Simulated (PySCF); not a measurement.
Constitutional and geometric isomers with formula C2H4O2. Gas-phase values, no solvent. One relaxed conformer stands for each flexible species; it need not be the lowest. Strings in code marks are SMILES.

Method: PySCF with PBE0-D3(BJ)/def2-TZVP. 

```
species                                                 HOMO (eV)  HOMO–LUMO gap (eV)
------------------------------------------------------  ---------  ------------------
`C=C(O)O` (O–C–O–H torsion -42°, O–C–O–H torsion -42°)      -6.67                 ___
`CC(=O)O` (O–C–O–H torsion 0°)                              -8.12                8.39
`COC=O` (C–O–C–O torsion 0°)                                -8.34                8.42
```

**Question.** Some entries are withheld; supply them.

**Answer.** 
- `C=C(O)O` (O–C–O–H torsion -42°, O–C–O–H torsion -42°), HOMO–LUMO gap (eV): 7.29
